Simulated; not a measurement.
# Ligand exchange: C3H7F + LiSH → C3H8S + LiF

Species: C3H7F (2-fluoropropane) `CC(C)F`, singlet; LiSH `[Li][SH]`, singlet; C3H8S (2-propanethiol) `CC(C)S`, singlet; LiF, singlet. The partners trade F for SH: C–F and Li–SH bonds give way to C–SH and Li–F.

Shapes, held fixed at every level: PBE0-D4/def2-TZVP. Flexible molecules stand in one conformer, not always the lowest. Programs: an electronic-structure code. The zero-point and thermal change to 298 K, harmonic and unscaled (PBE0-D4/def2-TZVP), is +2.0 kJ/mol.

| level | kind | ΔH(298 K) (kJ/mol) | less CCSD(T)/def2-TZVPP | core time (sum over the molecules) |
| --- | --- | --- | --- | --- |
| HF/def2-TZVPP | Hartree–Fock | -24.9 | +32.7 | – |
| PBE-D4/def2-TZVPP | GGA | -63.0 | -5.4 | 13 s |
| B3LYP-D4/def2-TZVPP | global hybrid | -61.7 | -4.1 | 22 s |
| BHLYP-D4/def2-TZVPP | global hybrid | -53.2 | +4.4 | 15 s |
| PBE0-D4/def2-TZVPP | global hybrid | -56.6 | +1.0 | 14 s |
| CCSD(T)/def2-SVP | coupled cluster or CI | -61.6 | -4.0 | 18 s |
| CCSD/def2-TZVPP | coupled cluster or CI | -54.0 | +3.6 | – |
| CCSD(T)/def2-TZVPP | coupled cluster or CI | -57.6 | 0.0 | 6.3 min |

The highest level, CCSD(T)/def2-TZVPP, gives ΔH(298 K) = -57.6 kJ/mol; the levels span -63.0 to -24.9. The column of differences is taken from that level and isn't an error. No measured value is set beside it here. Outer-core shells of Li are correlated, in sets that cover them unevenly. Core time is wall time times threads, on shared x86 and Arm servers, and rough.

Time and hardware: 28 timed runs behind this (inputs of 2 to 12 atoms) took 0.25 s to 2 min of wall time each (median 1.8 s), on 2 to 4 threads of AMD EPYC 7R13 (where recorded). For example: PBE-D4/def2-TZVPP single point (4 runs), 0.46 to 2.5 s each; PBE0-D4/def2-TZVP vibrational analysis (4 runs), 3.4 s to 2 min each. This isn't a like-for-like benchmark. Some hosts were shared with other jobs. The program was a development build.
